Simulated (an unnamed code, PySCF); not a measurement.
Wanted: the gas-phase enthalpy of formation of [SiH3]CC=C(Cl)Cl at 298 K. Reaction (SMILES): [SiH3]CC=C(Cl)Cl + 4 C (CH4) → C=C (C2H4) [ethene] + CC (C2H6) [ethane] + 2 CCl (CH3Cl) + C[SiH3]; bond separation energy.

Each molecule is optimised on its own at B3LYP-D3(BJ)/def2-TZVP (unnamed code), one conformer each, not searched for the lowest. Cores are frozen in the correlated levels unless marked. UHF or UKS for open shells. Spin-orbit coupling is left out. No relativistic terms. CBS marks a two-point X^-3 extrapolation of the correlation energy; Hartree-Fock from the larger set. [CCSD(T)-MP2]/basis is that difference in the basis named. Thermal terms are rigid-rotor harmonic-oscillator values from B3LYP-D3(BJ) frequencies (PySCF) at 298.15 K and 1 atm. 1 Eh = 627.5095 kcal/mol. PBE is always shown; the other two functionals were drawn at random. The atomisation route leaves out scalar relativity and anharmonic zero-point terms, the atoms' spin-orbit terms, and in the frozen-core level the core correlation. Atomic data: G2/97 table in ASE, which holds older values for B and Si.

Tabulated enthalpies of formation of the partners: C (CH4) -17.8 kcal/mol, ATcT 1.112; C=C (C2H4) 12.6 kcal/mol, ATcT 1.112; CC (C2H6) -20.0 kcal/mol, ATcT 1.112; CCl (CH3Cl) -19.7 kcal/mol, ATcT 1.112; C[SiH3] -7.0 kcal/mol, G2/97 table. G2/97 and CRC values are older and not checked against later work.

```csv
level,computed ΔH of the reaction (kcal/mol),ΔHf by atomisation and measured atoms (kcal/mol)
PBE/def2-TZVPD (unnamed code),15.6,-15.9
r2SCAN-D4/def2-TZVPD (unnamed code + dftd4),17.7,-4.4
PBE0-D4/def2-TZVPD (unnamed code + dftd4),16.0,-7.3
"RI-MP2/CBS(cc-pV(T+d)Z,cc-pV(Q+d)Z)+[CCSD(T)-MP2]/cc-pV(T+d)Z (unnamed code)",14.2,0.8
```

**Question.** Derive ΔHf from the reaction at each level, and compare how far the levels part by the two routes.

**Answer.** 
The partners sum to 17.4 kcal/mol (products minus other reactants), so ΔHf = (17.4 - ΔH):
- PBE/def2-TZVPD: 1.8
- r2SCAN-D4/def2-TZVPD: -0.3
- PBE0-D4/def2-TZVPD: 1.4
- RI-MP2/CBS(cc-pV(T+d)Z,cc-pV(Q+d)Z)+[CCSD(T)-MP2]/cc-pV(T+d)Z: 3.2
All levels span 3.5 kcal/mol by the reaction and 16.7 by atomisation; without PBE they span 3.5 and 8.1. The target has no sound value in the tables used.
